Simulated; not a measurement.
One change: `NCS` becomes `NC(S)C=O`.

PBE0-D4/def2-TZVP geometries, multiplicity 1. Each molecule was computed in one conformer, which needn't be the lowest.

| property | `NCS` |
| --- | --- |
| size of the dipole moment (PBE/def2-TZVPP) / D | 2.49 |
| HOMO energy (ωB97M-V/def2-TZVPP) / eV | -9.19 |
| HOMO energy (B3LYP/def2-TZVPP) / eV | -6.70 |
| size of the dipole moment (B3LYP/def2-TZVPP) / D | 2.52 |
| LUMO energy (PBE0/def2-TZVPP) / eV | 0.40 |
| HOMO–LUMO gap (B3LYP/def2-TZVPP) / eV | 6.78 |

**Question.** Give the same properties after the change, and the shifts. (Estimate.)

**Answer.** Computed: 
| property | `NC(S)C=O` | shift |
| --- | --- | --- |
| size of the dipole moment (PBE/def2-TZVPP) / D | 1.67 | -0.82 |
| HOMO energy (ωB97M-V/def2-TZVPP) / eV | -9.54 | -0.35 |
| HOMO energy (B3LYP/def2-TZVPP) / eV | -7.01 | -0.31 |
| size of the dipole moment (B3LYP/def2-TZVPP) / D | 1.76 | -0.76 |
| LUMO energy (PBE0/def2-TZVPP) / eV | -1.27 | -1.67 |
| HOMO–LUMO gap (B3LYP/def2-TZVPP) / eV | 5.46 | -1.32 |

With PBE0 the HOMO falls by 0.29 eV and the LUMO falls by 1.67 eV, so the gap narrows by about 1.38 eV. PBE moves the HOMO by -0.15 eV and ωB97M-V by -0.35 eV. Dipoles are sizes alone; their direction can turn.

B3LYP here is the variant with VWN-RPA as its local correlation; programs differ in this.

Positive LUMOs are unbound, so they and the gaps depend on the basis.

Wall times of runs on species here (8 to 10 atoms): PBE0-D4/def2-TZVPP single point (2 runs), 1.8 to 2.1 s each on 2 to 4 threads; B97M-V/def2-TZVPP single point, 6 s on 2 threads; PBE0-D4/def2-TZVP relaxation (2 runs), 16 to 41 s each on 2 to 4 threads; PBE0-D4/def2-TZVP vibrational analysis, 53 s on 2 threads. They ran on AMD EPYC 7B13 or Arm Neoverse V2. The hosts were shared with other jobs. The program was a development build.
